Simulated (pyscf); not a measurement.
Thermochemistry of product channels of H₃Si–SiH(Cl)–Cl (SMILES [SiH3][SiH](Cl)Cl) on the singlet surface, in kcal/mol, from ωB97M-D3(BJ)/def2-TZVP energies (ideal gas, 1 atm, RRHO with modes under 100 cm⁻¹ raised to 100, one conformer, R ln 2 for chiral ones without a mode under 150 cm⁻¹). Structures and frequencies: ωB97X-D3(BJ)/def2-SVP in PySCF.

```csv
products,ΔE,ΔH(298 K),ΔG(900 K),ΔG(1200 K)
SiH₄ (SMILES [SiH4]) + Cl–Si:–Cl (SMILES Cl[Si]Cl) [singlet],+30.5,+28.8,+1.5,[?]
H₃Si–Cl (SMILES [SiH3]Cl) + :HSi–Cl (SMILES [SiH]Cl) [singlet],+44.6,+42.8,+12.1,+2.7
H₂Si=Si(Cl)–Cl (SMILES [SiH2]=[Si](Cl)Cl) + H₂ (SMILES [H][H]),[?],+53.9,+26.7,+17.5
Cl–SiH₂–SiH₂–Cl (SMILES Cl[SiH2][SiH2]Cl),[?],+2.4,+5.1,+6.1
:HSi–SiH(Cl)–Cl (SMILES [SiH][SiH](Cl)Cl) [singlet] + H₂ (SMILES [H][H]),+53.7,+50.6,+25.6,+17.2
```

### Question
Complete the blanks.

### Answer

- SiH₄ (SMILES [SiH4]) + Cl–Si:–Cl (SMILES Cl[Si]Cl) [singlet], ΔG(1200 K): -6.8
- H₂Si=Si(Cl)–Cl (SMILES [SiH2]=[Si](Cl)Cl) + H₂ (SMILES [H][H]), ΔE: +57.2
- Cl–SiH₂–SiH₂–Cl (SMILES Cl[SiH2][SiH2]Cl), ΔE: +2.1

The channel to SiH₄ + Cl–Si:–Cl [singlet] turns favourable between 298 and 1200 K (ΔG from +19.4 kcal/mol to -6.8 kcal/mol).

These are energies of the channels, which say nothing of barriers.
